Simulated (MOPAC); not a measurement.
**C3H6O3 (methoxymethyl formate) at PM3**

What is the vertical ionisation energy of C3H6O3 (methoxymethyl formate) at PM3? 

The calculation is run with MOPAC 23.2.5.

6 further runs of the same task are left out: 1 that didn't finish, 5 set aside as unsound or not needed.

## (1) The structure to begin with

C3H6O3 has 12 atoms, charge 0, and is taken as a singlet. As SMILES, `COCOC=O`. The shape was relaxed beforehand at PM3. This is one conformer, not always the lowest.

Bond lengths: C1–O2 1.409 Å, O2–C3 1.396 Å, C3–O4 1.413 Å, O4–C5 1.354 Å, C5–O6 1.209 Å, C1–H7 1.093 Å, C1–H8 1.096 Å, C1–H9 1.096 Å, C3–H10 1.100 Å, C3–H11 1.106 Å, C5–H12 1.097 Å. Some angles: C1–O2–C3 116.1°, O2–C3–O4 103.0°, C3–O4–C5 122.0°, O4–C5–O6 120.9°, O2–C1–H7 103.1°, O2–C1–H8 112.2°, O2–C1–H9 111.7°, O2–C3–H10 105.7°, O2–C3–H11 115.9°, O4–C3–H10 103.6°.

## (2) The harmonic vibrations at PM3

Contents of mol.mop:

```
PM3 THERMO(298,398,100) FORCE AUX(PRECISION=9) THREADS=1
C3H6O3 charge 0

C     -0.532387 +1    -1.647630 +1    -0.167657 +1
O      0.505606 +1    -0.907292 +1    -0.766399 +1
C      1.095646 +1     0.075519 +1     0.029661 +1
O      0.553930 +1     1.273156 +1    -0.489523 +1
C     -0.465517 +1     1.922978 +1     0.120267 +1
O     -0.938977 +1     1.507107 +1     1.152451 +1
H     -0.831599 +1    -2.339563 +1    -0.958518 +1
H     -1.379362 +1    -1.015167 +1     0.121182 +1
H     -0.179422 +1    -2.206165 +1     0.707088 +1
H      2.151308 +1     0.113437 +1    -0.277982 +1
H      0.987961 +1    -0.058895 +1     1.121676 +1
H     -0.733224 +1     2.816681 +1    -0.455930 +1
```

Launch:

```
$ mopac mol.mop
```

mol.out:

```text
MOPAC v23.2.5
PM3 CALCULATION RESULTS
[...]
           Empirical Formula: C3 H6 O3  =    12 atoms
      MOLECULAR POINT GROUP   :   C1
[...]
 DIPOLE           X         Y         Z       TOTAL
 POINT-CHG.     0.688    -0.101     0.069     0.698
 HYBRID        -0.202     0.272     0.007     0.339
 SUM            0.486     0.171     0.076     0.521
          GRADIENT NORM =   0.01674
[...]
          ZERO POINT ENERGY      56.927 KCAL/MOL
[...]
 FREQUENCY            46.65         C  1 -- H  8         +24.5% (935.9%)     73.8%
[...]
 FREQUENCY            81.75         C  1 -- H  9         +21.3% (738.2%)     49.6%
[...]
 FREQUENCY          3002.05         C  3 -- H 10         +96.7% ( 99.9%)    100.0%
[...]
 FREQUENCY          3047.10         C  1 -- H  9         +54.5% ( 76.2%)     97.3%
[...]
 FREQUENCY          3080.22         C  1 -- H  8         +46.1% ( 68.9%)     95.1%
[...]
 FREQUENCY          3144.78         C  1 -- H  7         +84.3% ( 90.4%)     99.8%
[...]
   TEMP. (K)   PARTITION FUNCTION   H.O.F.    ENTHALPY  HEAT CAPACITY ENTROPY
                                   KCAL/MOL   CAL/MOLE    CAL/K/MOL  CAL/K/MOL
 298.00  VIB.     0.8911D+02                  2674.0625    16.9213    17.8956
         ROT.     0.1415D+06                   888.2803     2.9808    26.5491
         INT.     0.1261D+08                  3562.3428    19.9021    44.4447
         TRA.     0.8265D+27                  1480.4672     4.9680    39.4043
         TOT.                     -128.404    5042.8100    24.8701    83.8490
 298.00  VIB.     0.8911D+02                  2674.0625    16.9213    17.8956
         ROT.     0.1415D+06                   888.2803     2.9808    26.5491
[...]
           FORCE CONSTANT IN CARTESIAN COORDINATES (Millidynes/A)
    ATOM   CHEMICAL       X               Y               Z
   NUMBER   SYMBOL  FORCE CONSTANT  FORCE CONSTANT  FORCE CONSTANT
      1       C        8.713175        9.004872        8.125506
      2       O        7.529538        6.308393        0.841549
      3       C        9.193083        9.150037        8.138177
      4       O        4.078580        3.102522        7.618572
      5       C       13.359777        6.709037       10.251167
      6       O       10.957669        4.192046        1.816399
      7       H        0.922390        5.217637        0.624171
      8       H        1.231002        1.548200        3.752373
      9       H        1.215013        1.542404        3.778393
     10       H        3.731084        0.676022        1.811077
[...]
 * JOB ENDED NORMALLY *
[...]
```

Run time: 0.38 s. Hardware: 1 thread of AMD EPYC 7R43 (Zen 3), shared host.

## (3) The doublet cation: a single-point energy at PM3

mol.mop, as its differences from that of step 2:

```diff
@@ -1,3 +1,3 @@
-PM3 THERMO(298,398,100) FORCE AUX(PRECISION=9) THREADS=1
-C3H6O3 charge 0
+PM3 DOUBLET 1SCF DISP CHARGE=1 AUX(PRECISION=6) THREADS=1
+
```

Launch:

```
$ mopac mol.mop
```

mol.out (excerpt; [...] marks lines left out):

```text
MOPAC v23.2.5
PM3 CALCULATION RESULTS
[...]
           Empirical Formula: C3 H6 O3  =    12 atoms
      MOLECULAR POINT GROUP   :   C1
[...]
     SCF FIELD WAS ACHIEVED
[...]
                              SUM =        114.91991 KCAL/MOL = FINAL HEAT OF FORMATION
          TOTAL ENERGY            =      -1318.70868 EV
          ELECTRONIC ENERGY       =      -4665.03151 EV
          CORE-CORE REPULSION     =       3346.32283 EV
          COSMO AREA              =        121.28 SQUARE ANGSTROMS
          COSMO VOLUME            =        108.71 CUBIC ANGSTROMS
          IONIZATION POTENTIAL    =         16.286611 EV
          ALPHA SOMO LUMO (EV)    =        -16.372 -5.220
          BETA  SOMO LUMO (EV)    =        -16.287 -9.917
          NO. OF ALPHA ELECTRONS  =         18
          NO. OF BETA  ELECTRONS  =         17
          MOLECULAR WEIGHT        =         90.0786         POINT GROUP:  C1
[...]
                             CARTESIAN COORDINATES
   1    C       -0.532387000    -1.647630000    -0.167657000
[...]
              NET ATOMIC CHARGES AND DIPOLE CONTRIBUTIONS
  ATOM NO.   TYPE          CHARGE      No. of ELECS.   s-Pop       p-Pop
    1          C          -0.008869        4.0089     1.16321     2.84566
    2          O           0.195946        5.8041     1.84330     3.96075
    3          C           0.121188        3.8788     1.17877     2.70004
    4          O          -0.258751        6.2588     1.84489     4.41386
    5          C           0.393427        3.6066     1.20177     2.40481
    6          O          -0.327225        6.3272     1.86405     4.46317
    7          H           0.118558        0.8814     0.88144
    8          H           0.167647        0.8324     0.83235
    9          H           0.157222        0.8428     0.84278
   10          H           0.147226        0.8528     0.85277
   11          H           0.122832        0.8772     0.87717
   12          H           0.170799        0.8292     0.82920
 DIPOLE           X         Y         Z       TOTAL
 POINT-CHG.     0.661    -4.195    -1.410     4.474
 HYBRID         0.029    -0.098     0.239     0.260
 SUM            0.689    -4.293    -1.171     4.503
[...]
                    (S**2)  =    0.755921
[...]
 * JOB ENDED NORMALLY *
[...]
```

It took 0.06 s on 1 thread of AMD EPYC 7R43 (Zen 3), shared host.

## (4) Summary of results

Level: PM3.

```
                                          quantity            value
                     run 2, PM3: heat of formation  -128.4 kcal/mol
            run 2, PM3: lowest harmonic wavenumber          47 cm⁻¹
           run 2, PM3: highest harmonic wavenumber        3145 cm⁻¹
                     run 2, PM3: zero-point energy     238.2 kJ/mol
                      doublet cation: total energy     -48.46165 Eh
        doublet cation: HOMO energy (over α and β)        -16.29 eV
        doublet cation: LUMO energy (over α and β)         -9.92 eV
                 doublet cation: heat of formation   114.9 kcal/mol
                              doublet cation: ⟨S²⟩            0.756
vertical ionisation energy (to the doublet cation)        10.552 eV
```

What this shows: Removing an electron at fixed nuclei costs 10.55 eV (1018 kJ/mol). All 30 modes (run 2, PM3) are real, so the shape is a minimum at this level.
